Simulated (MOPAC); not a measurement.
# PM7 (COSMO ethanol) run of C2HFS2 (SMILES FC1SC1=S)

What is the energy change on altering one bond length of C2HFS2 at PM7 (COSMO ethanol)? The job is set up through an ASE script.

Program for the calculation: MOPAC 23.2.5.

6 further runs of the same task are left out: 1 that didn't finish, 5 set aside as unsound or not needed.

## Step 1: The structure to begin with

The species is C2HFS2 (6 atoms), meant as a singlet with charge 0. As SMILES, `FC1SC1=S`. The coordinates come from a GFN2-xTB relaxation.

Bond lengths: F1–C2 1.350 Å, C2–S3 1.831 Å, C2–C4 1.456 Å, S3–C4 1.731 Å, C4–S5 1.593 Å, C2–H6 1.086 Å. Angles: F1–C2–S3 116.8°, F1–C2–C4 119.3°, S3–C2–C4 62.3°, C2–S3–C4 48.1°, C2–C4–S3 69.5°, C2–C4–S5 147.8°, S3–C4–S5 142.7°, F1–C2–H6 110.4°, S3–C2–H6 117.2°, C4–C2–H6 122.9°.

## Step 2: Energy and gradient at PM7 (COSMO ethanol)

Input file calc.py:

```python
from ase.calculators.mopac import MOPAC
from ase import Atoms

atoms = Atoms(
    ['F', 'C', 'S', 'C', 'S', 'H'],
    positions=[
        [-0.359780, -1.676500, 0.255270],
        [-0.228690, -0.353760, 0.489000],
        [1.477290, 0.308930, 0.548250],
        [0.193930, 0.523200, -0.593090],
        [-0.170750, 1.235690, -1.970780],
        [-0.912000, -0.037560, 1.271340],
    ],
)
calc = MOPAC(label="job", method="PM7", task="1SCF GRADIENTS EPS=24.9 PRECISE AUX(PRECISION=6) THREADS=1", charge=0)
atoms.calc = calc
epot = atoms.get_potential_energy()
print("energy / eV: %.6f" % epot)
homo, lumo = calc.get_homo_lumo_levels()
print(f"HOMO {homo:.3f} eV, LUMO {lumo:.3f} eV, gap {lumo - homo:.3f} eV")
print("heat of formation (kcal/mol): %.4f" % (calc.get_final_heat_of_formation() / 0.0433641153))
```

On the command line:

```sh
$ export ASE_MOPAC_COMMAND="mopac PREFIX.mop > /dev/null 2>&1"
$ python calc.py
```

Output:

```text
energy / eV: 0.725361
HOMO -9.229 eV, LUMO -1.934 eV, gap 7.295 eV
heat of formation (kcal/mol): 16.7272
```

The calculator wrote job.mop:

```
PM7 1SCF GRADIENTS EPS=24.9 PRECISE AUX(PRECISION=6) THREADS=1 DISP RELSCF=0.0001 
Title: ASE calculation

 F  -0.35978 1 -1.6765 1 0.25527 1
 C  -0.22869 1 -0.35376 1 0.489 1
 S  1.47729 1 0.30893 1 0.54825 1
 C  0.19393 1 0.5232 1 -0.59309 1
 S  -0.17075 1 1.23569 1 -1.97078 1
 H  -0.912 1 -0.03756 1 1.27134 1
```

It took 0.14 s on 1 thread of Arm Neoverse V2, shared host.

## Step 3: The distorted shape at the same level

Input file mol.xyz:

```xyz
6

F     -0.323232    -1.747905     0.393342
C     -0.192142    -0.425165     0.627072
S      1.513838     0.237525     0.686322
C      0.230478     0.451795    -0.455018
S     -0.170750     1.235690    -1.970780
H     -0.875452    -0.108965     1.409412
```

Input file run.py:

```python
from ase.calculators.mopac import MOPAC
from ase.io import read

molecule = read("mol.xyz")
pm = MOPAC(label="job", method="PM7", task="1SCF GRADIENTS EPS=24.9 PRECISE AUX(PRECISION=9) THREADS=1")
molecule.calc = pm
epot = molecule.get_potential_energy()
print(f"heat of formation: {epot:.6f} eV")
print("forces (eV/A):")
for sym, f in zip(molecule.get_chemical_symbols(), molecule.get_forces()):
    print(f"{sym:2s} {f[0]:10.5f} {f[1]:10.5f} {f[2]:10.5f}")
print("dipole (e A):", molecule.get_dipole_moment().round(4))
```

On the command line:

```sh
$ export ASE_MOPAC_COMMAND="mopac PREFIX.mop > /dev/null 2>&1"
$ python run.py
```

Output:

```text
heat of formation: 1.261363 eV
forces (eV/A):
F     0.10337    0.63576   -0.20379
C    -0.69010   -1.30125    0.05829
S     0.99523    0.43645   -0.19272
C    -0.63728    2.16978   -4.16569
S     0.96201   -2.18460    4.05653
H    -0.73323    0.24385    0.44738
dipole (e A): [ 0.1507 -0.0979  0.8053]
```

The calculator wrote job.mop:

```
PM7 1SCF GRADIENTS EPS=24.9 PRECISE AUX(PRECISION=9) THREADS=1 DISP RELSCF=0.0001 
Title: ASE calculation

 F  -0.323232 1 -1.747905 1 0.393342 1
 C  -0.192142 1 -0.425165 1 0.627072 1
 S  1.513838 1 0.237525 1 0.686322 1
 C  0.230478 1 0.451795 1 -0.455018 1
 S  -0.17075 1 1.23569 1 -1.97078 1
 H  -0.875452 1 -0.108965 1 1.409412 1
```

Wall time 0.52 s (1 thread of Arm Neoverse V2, shared host).

## Step 4: Results

At PM7 (COSMO ethanol):

```
                                                         quantity          value
                                        first shape: total energy   -39.55695 Eh
                                       first shape: dipole moment         1.83 D
                                         first shape: HOMO energy       -9.23 eV
                                         first shape: LUMO energy       -1.93 eV
                                       first shape: HOMO–LUMO gap        7.29 eV
                                   first shape: dispersion energy   -0.82 kJ/mol
           first shape: heat of formation at this unrelaxed shape  16.7 kcal/mol
                            first shape: largest force on an atom     2.666 eV/Å
                                    distorted shape: total energy   -39.53719 Eh
                                   distorted shape: dipole moment         3.96 D
                                     distorted shape: HOMO energy       -9.35 eV
                                     distorted shape: LUMO energy       -2.19 eV
                                   distorted shape: HOMO–LUMO gap        7.17 eV
                               distorted shape: dispersion energy   -0.97 kJ/mol
       distorted shape: heat of formation at this unrelaxed shape  29.1 kcal/mol
                        distorted shape: largest force on an atom     4.740 eV/Å
energy change with the C4–S5 bond stretched from 1.593 to 1.753 Å       0.536 eV
```

**Reading.** With the C4–S5 bond stretched from 1.593 to 1.753 Å the energy rises by 0.54 eV (51.7 kJ/mol). The first shape isn't relaxed at this level, so the change isn't measured from a minimum. The largest force (first shape) is 2.67 eV/Å: the shape isn't a stationary point for this species at this level.
